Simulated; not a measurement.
Input file for the program: R-wB97M-V/def2-TZVPPD on C3H8 (a complex), monomers drawn apart or pushed together. Files ending in .json are basis or fitting sets from the Basis Set Exchange.

Input:
```yaml
crystal:
  periodic: [false, false, false]
  atoms:
    - {symbol: C, position_ang: [-0.02385313, 0.00879321, -0.10415846]}
    - {symbol: H, position_ang: [-0.36699033, 1.00581050, -0.37762438]}
    - {symbol: H, position_ang: [0.89607436, 0.08771223, 0.47345059]}
    - {symbol: H, position_ang: [-0.78793375, -0.48643654, 0.49342690]}
    - {symbol: H, position_ang: [0.16271522, -0.57005005, -1.00766269]}
    - {symbol: C, position_ang: [0.24395067, -0.63366760, 4.17701837]}
    - {symbol: C, position_ang: [-0.19296074, 0.61480875, 4.10667416]}
    - {symbol: H, position_ang: [0.42080836, -1.12292297, 5.12726839]}
    - {symbol: H, position_ang: [0.44297450, -1.21724202, 3.28653339]}
    - {symbol: H, position_ang: [-0.36907399, 1.10260265, 3.15595296]}
    - {symbol: H, position_ang: [-0.39210162, 1.19935378, 4.99678825]}
basis:
  gaussian:
    orbitals: def2-TZVPPD.json
hamiltonian:
  xc: {name: wB97M-V}
scf: {lower_state_search: off}
```

The head of its log:

```
WARN dft: RAYON_NUM_THREADS=1 ignored (pool sized by the plan → 1); use --threads N
Functional definition: wB97M-V
these checks for a lower state are left out or cut short: stability, starts, cluster_reference, orbital_swaps, neighbouring_geometries, increment
integrals: 0.14 GiB planned
994 factors; their error is unknown
integrals: 0.17 GiB planned
349 factors; integrals over basis functions are off by at most 2.5e-5 eV
mean field: 1.45 GiB planned
mean field evaluation 1: about -3234.8915 eV, gradient 4.8e1 eV
mean field evaluation 2: about -3237.4809 eV, gradient 3.2e1 eV
```

**Question.** What total energy does the run end on?

**Answer.** -119.0621 hartree.
